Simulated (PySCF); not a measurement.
Molecule: SMILES C[C@@H]1CN1, C$_{3}$H$_{7}$N.

Mapped SMILES: `[CH3:1][C@@H:2]1[CH2:3][NH:4]1`. Each H is labelled by its parent atom. Ha(C3) is cis to C1 on the ring; Hb(C3) is trans to C1 on the ring.

Geometry PBE0-D3(BJ)/def2-SVP throughout; GIAO in PySCF, gas phase, one conformer, non-relativistic; equivalent atoms averaged; functional PBE0.

Problem. How do the absolute shieldings σ depend on the basis set? (ppm; last column core-seconds on shared hosts with different chips, so compare them loosely)

Solution. 
```csv
basis set,functions,C3,C2,C1,N4,Hb(C3),H(C2),H(C1),Ha(C3),H(N4),core-s
STO-3G,27,207.1,207.1,212.7,279.0,31.41,31.54,31.79,32.00,33.01,1.7
6-31G,50,173.8,176.5,177.4,239.1,30.87,30.75,31.44,31.40,33.56,3.2
pcSseg-0,50,164.2,169.2,169.6,237.7,31.01,31.23,31.67,31.63,34.30,4.4
6-31G*,70,168.8,170.6,172.7,241.6,30.51,30.26,30.90,30.82,33.03,4
def2-SVP,91,168.6,170.2,173.1,243.2,30.11,29.92,30.39,30.45,32.83,4.8
cc-pVDZ,91,171.0,171.0,174.3,243.3,30.04,29.83,30.25,30.30,32.79,7.1
pcSseg-1,103,157.9,159.4,161.5,232.9,29.83,29.72,30.13,30.22,32.60,6.4
"6-311+G(2d,p)",150,160.2,160.5,164.7,232.8,30.09,29.88,30.38,30.42,32.75,9.5
aug-cc-pVDZ,155,170.1,169.6,173.3,241.5,29.94,29.74,30.16,30.23,32.53,17
def2-TZVP,166,160.4,160.5,163.9,234.0,30.07,29.87,30.35,30.35,32.78,11
IGLO-III,210,156.7,157.1,160.8,231.3,29.96,29.75,30.22,30.26,32.48,22
cc-pVTZ,218,161.0,161.2,164.8,233.5,29.91,29.72,30.16,30.21,32.50,26
pcSseg-2,242,156.4,157.0,160.7,231.2,29.80,29.61,30.09,30.11,32.31,19
```

Problem. Which nucleus moves most, in ppm?

Solution. C1 (methyl carbon): from 160.7 ppm with pcSseg-2 to 212.7 ppm with STO-3G. The smallest spread is 1.61 ppm, at Hb(C3). Proton shifts span only some 12 ppm, so a few tenths of a ppm matter as much there as several ppm in carbon.

Problem. Taking the largest basis, pcSseg-2 (242 functions), as the yardstick, rank the others by their worst heavy-atom deviation.

Solution. IGLO-III 0.3 ppm (210 functions), pcSseg-1 2.4 ppm (103 functions), def2-TZVP 4.0 ppm (166 functions), 6-311+G(2d,p) 4.0 ppm (150 functions), cc-pVTZ 4.6 ppm (218 functions), pcSseg-0 12.2 ppm (50 functions), def2-SVP 13.2 ppm (91 functions), 6-31G* 13.7 ppm (70 functions), aug-cc-pVDZ 13.7 ppm (155 functions), cc-pVDZ 14.6 ppm (91 functions), 6-31G 19.5 ppm (50 functions), STO-3G 52.0 ppm (27 functions).

A small basis that lands close on one nucleus may do so by chance; judge by the trend and by all nuclei.
